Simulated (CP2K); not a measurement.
**Si2H5 (SMILES [SiH2][SiH3]): PM3**

Aim: the energy difference between two shapes of Si2H5 at PM3, from 2 runs. 

Program for the calculation: CP2K 2026.2.

3 further runs of the same task are left out: 1 that didn't finish, 2 set aside as unsound or not needed.

**1. The structure to begin with**

Si2H5: 7 atoms, total charge 0, spin state doublet. SMILES: `[SiH2][SiH3]`. The coordinates come from a PBE0-D4/def2-TZVP relaxation.

Bond lengths: Si1–Si2 2.324 Å, Si1–H3 1.489 Å, Si1–H4 1.488 Å, Si2–H5 1.487 Å, Si2–H6 1.490 Å, Si2–H7 1.487 Å. Angles: Si1–Si2–H5 109.0°, Si1–Si2–H6 112.7°, Si1–Si2–H7 109.0°, Si2–Si1–H3 114.5°, Si2–Si1–H4 114.5°, H5–Si2–H6 108.5°, H5–Si2–H7 109.1°, H6–Si2–H7 108.5°, H3–Si1–H4 109.9°.

**2. Energy and forces at PM3**

Contents of gas.inp:

```
&GLOBAL
  PROJECT gas
  RUN_TYPE ENERGY_FORCE
  PRINT_LEVEL MEDIUM
&END
&FORCE_EVAL
  METHOD QUICKSTEP
  &DFT
    CHARGE 0
    MULTIPLICITY 2
    UKS T
    ! Quickstep
    &QS
      METHOD PM3
      EPS_DEFAULT 1.0E-10
      &SE
        &COULOMB
          CUTOFF [angstrom] 50
          RC_RANGE [angstrom] 0
        &END
        &EXCHANGE
          CUTOFF [angstrom] 50
          RC_RANGE [angstrom] 0
        &END
      &END
    &END
    &POISSON
      PERIODIC NONE
      POISSON_SOLVER ANALYTIC
    &END
    &SCF
      SCF_GUESS ATOMIC
      EPS_SCF 1.0E-07
      MAX_SCF 100
      &DIAGONALIZATION
        ALGORITHM STANDARD
      &END
      &MIXING
        METHOD DIRECT_P_MIXING
        ALPHA 0.4
      &END
    &END
    ! extra output
    &PRINT
      &MOMENTS
        PERIODIC F
        REFERENCE COM
        MAX_MOMENT 1
      &END
      &MO ON
        ENERGIES T
        OCCUPATION_NUMBERS T
        NDIGITS 6
        &EACH
          QS_SCF 0
        &END
        ADD_LAST NUMERIC
      &END
      &HIRSHFELD OFF
      &END
    &END
  &END
  ! structure
  &SUBSYS
    &CELL
      ABC [angstrom] 13.3 13.8 12.5
      PERIODIC NONE
    &END
    &COORD
      Si    -0.209600    -1.361200    -0.191100
      Si     0.357900     0.889200    -0.062000
      H     -0.002600    -2.123900     1.070300
      H     -1.573600    -1.624600    -0.725600
      H      0.210000     1.502800    -1.408000
      H     -0.495800     1.643100     0.898600
      H      1.774900     1.006800     0.372200
    &END
    &TOPOLOGY
      &CENTER_COORDINATES
      &END
    &END
  &END
  ! extra output
  &PRINT
    &FORCES ON
    &END
  &END
&END
```

Started as:

```
$ OMP_NUM_THREADS=1 cp2k.psmp -i gas.inp > gas.out 2>&1
```

Output:

```text
CP2K| version string:                                       CP2K version 2026.2
[...]
 GLOBAL| Method name                                                        CP2K
[...]
 GLOBAL| Run type                                                   ENERGY_FORCE
[...]
                             - Atoms:                                          7
[...]
                             - Spherical basis functions:                     13
[...]
 Number of electrons:                                                          7
[...]
     1 P_Mix/Diag. 0.40E+00    0.0     0.43205320        -5.7090673526 -5.71E+00
[...]
    29 DIIS/Diag.  0.67E-07    0.0     0.00000007        -8.0727604824 -1.65E-13
  *** SCF run converged in    29 steps ***
  Core-core repulsion energy [eV]:                            310.75721289216312
  Core Hamiltonian energy [eV]:                              -289.47787160330688
  Two-electron integral energy [eV]:                         -481.90065111644839
  Electronic energy [eV]:                                    -530.42819716153099
  Total energy [eV]:                                         -219.67098426936795
  Atomic reference energy [eV]:                               221.64028467258080
  Heat of formation [kcal/mol]:                                45.41314974174357
[...]
 SE_DIPOLE| Moment [Debye]          0.20440252      -0.25553514      -0.25028894
 SE_DIPOLE| Derivative [a.u.]       0.00000000       0.00000000       0.00000000
 ENERGY| Total FORCE_EVAL ( QS ) energy [hartree]             -8.072760482427377
 FORCES| Atomic forces [hartree/bohr]
 FORCES|   Atom     x               y               z               |f|
 FORCES|      1 -5.19159001E-03 -8.00544051E-03  2.34405880E-03   9.82518683E-03
 FORCES|      2  2.98808458E-03  8.40072702E-03 -2.86005301E-04   8.92091155E-03
 FORCES|      3  8.67157843E-04  4.53313706E-04 -1.35487912E-03   1.67127301E-03
 FORCES|      4  1.54347000E-03  2.37126613E-04 -5.72926284E-04   1.66336202E-03
 FORCES|      5 -1.31290892E-04  1.27527159E-04 -4.13596199E-04   4.52285629E-04
 FORCES|      6 -4.68557225E-04 -1.15343200E-03  8.91586840E-05   1.24815886E-03
 FORCES|      7  3.92725701E-04 -5.98219816E-05  1.94189427E-04   4.42178335E-04
 FORCES| Sum    -2.60208521E-17  2.77555756E-17 -1.38777878E-17
 FORCES| Total atomic force                                       4.04975273E-17
[...]
```

Wall time 0.3 s (1 thread of Arm Neoverse V1, shared host).

**3. The distorted shape at the same level**

Contents of qs.inp:

```
&GLOBAL
 PROJECT_NAME qs
 RUN_TYPE ENERGY_FORCE
 PRINT_LEVEL MEDIUM
&END GLOBAL

&FORCE_EVAL
 METHOD QS
 &DFT
  MULTIPLICITY 2
  SPIN_POLARIZED T
  &QS
   METHOD PM3
   EPS_DEFAULT 1.0E-10
   &SE
    &COULOMB
     CUTOFF [angstrom] 50
     RC_RANGE [angstrom] 0
    &END COULOMB
    &EXCHANGE
     CUTOFF [angstrom] 50
     RC_RANGE [angstrom] 0
    &END EXCHANGE
   &END SE
  &END QS
  &POISSON
   PERIODIC NONE
   POISSON_SOLVER ANALYTIC
  &END POISSON
  &SCF
   SCF_GUESS ATOMIC
   EPS_SCF 1.0E-07
   MAX_SCF 100
   &DIAGONALIZATION
    ALGORITHM STANDARD
   &END DIAGONALIZATION
   &MIXING
    METHOD DIRECT_P_MIXING
    ALPHA 0.4
   &END MIXING
  &END SCF
  &PRINT
   &MOMENTS
    PERIODIC F
    REFERENCE COM
    MAX_MOMENT 1
   &END MOMENTS
   &MO ON
    ENERGIES T
    OCCUPATION_NUMBERS T
    NDIGITS 6
    &EACH
     QS_SCF 0
    &END EACH
    ADD_LAST NUMERIC
   &END MO
   &HIRSHFELD OFF
   &END HIRSHFELD
  &END PRINT
 &END DFT
 &SUBSYS
  &CELL
   ABC 13.4 13.7 12.5
   PERIODIC NONE
  &END CELL
  &COORD
   Si    -0.203959    -1.359105    -0.185071
   Si     0.364303     0.844474    -0.013396
   H     -0.009571    -2.097323     1.111313
   H     -1.594099    -1.628657    -0.713320
   H      0.214185     1.489445    -1.423964
   H     -0.483025     1.648965     0.912724
   H      1.780768     1.002100     0.390511
  &END COORD
  &TOPOLOGY
   &CENTER_COORDINATES
   &END CENTER_COORDINATES
  &END TOPOLOGY
 &END SUBSYS
 &PRINT
  &FORCES ON
  &END FORCES
 &END PRINT
&END FORCE_EVAL
```

Started as:

```
$ OMP_NUM_THREADS=1 cp2k.psmp qs.inp > qs.out
```

Output:

```text
CP2K| version string:                                       CP2K version 2026.2
[...]
 GLOBAL| Method name                                                        CP2K
[...]
 GLOBAL| Run type                                                   ENERGY_FORCE
[...]
                             - Atoms:                                          7
[...]
                             - Spherical basis functions:                     13
[...]
 Number of electrons:                                                          7
[...]
     1 P_Mix/Diag. 0.40E+00    0.0     0.43292923        -5.7193870646 -5.72E+00
[...]
    32 DIIS/Diag.  0.92E-07    0.0     0.00000009        -8.0699141769 -8.88E-14
  *** SCF run converged in    32 steps ***
  Core-core repulsion energy [eV]:                            310.47943977043082
  Core Hamiltonian energy [eV]:                              -289.42797751096515
  Two-electron integral energy [eV]:                         -481.28998923324212
  Electronic energy [eV]:                                    -530.07297212758624
  Total energy [eV]:                                         -219.59353235715542
  Atomic reference energy [eV]:                               221.64028467258080
  Heat of formation [kcal/mol]:                                47.19923340950368
[...]
 SE_DIPOLE| Moment [Debye]          0.22280443      -0.16248337      -0.24390785
 SE_DIPOLE| Derivative [a.u.]       0.00000000       0.00000000       0.00000000
 ENERGY| Total FORCE_EVAL ( QS ) energy [hartree]             -8.069914176902431
 FORCES| Atomic forces [hartree/bohr]
 FORCES|   Atom     x               y               z               |f|
 FORCES|      1 -1.13835041E-02 -1.60127386E-02  5.71946969E-03   2.04622652E-02
 FORCES|      2  1.46234189E-03  2.43161320E-02 -1.93664834E-02   3.11203053E-02
 FORCES|      3  3.85380036E-04  1.06989244E-03 -5.23181451E-03   5.35397709E-03
 FORCES|      4  6.99758241E-03  1.43060340E-03  1.12792440E-03   7.23083668E-03
 FORCES|      5  1.63078542E-03 -7.48137442E-03  1.60662156E-02   1.77975759E-02
 FORCES|      6 -4.89068961E-04 -2.30086852E-03  5.17150033E-04   2.40844941E-03
 FORCES|      7  1.39648331E-03 -1.02164627E-03  1.16753819E-03   2.08736009E-03
 FORCES| Sum    -2.94902991E-17 -8.32667268E-17  4.16333634E-17
 FORCES| Total atomic force                                       9.76543009E-17
[...]
```

Run time: 0.3 s. Hardware: 1 thread of Arm Neoverse V1, shared host.

**4. Results**

Level: PM3.

| quantity | value |
| --- | --- |
| first shape: total energy | -8.07276 Eh |
| first shape: dipole moment | 0.41 D |
| first shape: HOMO energy (highest over α and β) | -8.22 eV |
| first shape: heat of formation at this unrelaxed shape | 45.4 kcal/mol |
| first shape: largest force on an atom | 0.505 eV/Å |
| distorted shape: total energy | -8.06991 Eh |
| distorted shape: dipole moment | 0.37 D |
| distorted shape: HOMO energy (highest over α and β) | -8.30 eV |
| distorted shape: heat of formation at this unrelaxed shape | 47.2 kcal/mol |
| distorted shape: largest force on an atom | 1.600 eV/Å |
| energy change with the atoms displaced | 0.077 eV |

With the atoms displaced the energy rises by 0.08 eV (7.5 kJ/mol). The first shape isn't relaxed at this level, so the change isn't measured from a minimum. The largest force (first shape) is 0.51 eV/Å: the shape isn't a stationary point for this species at this level.
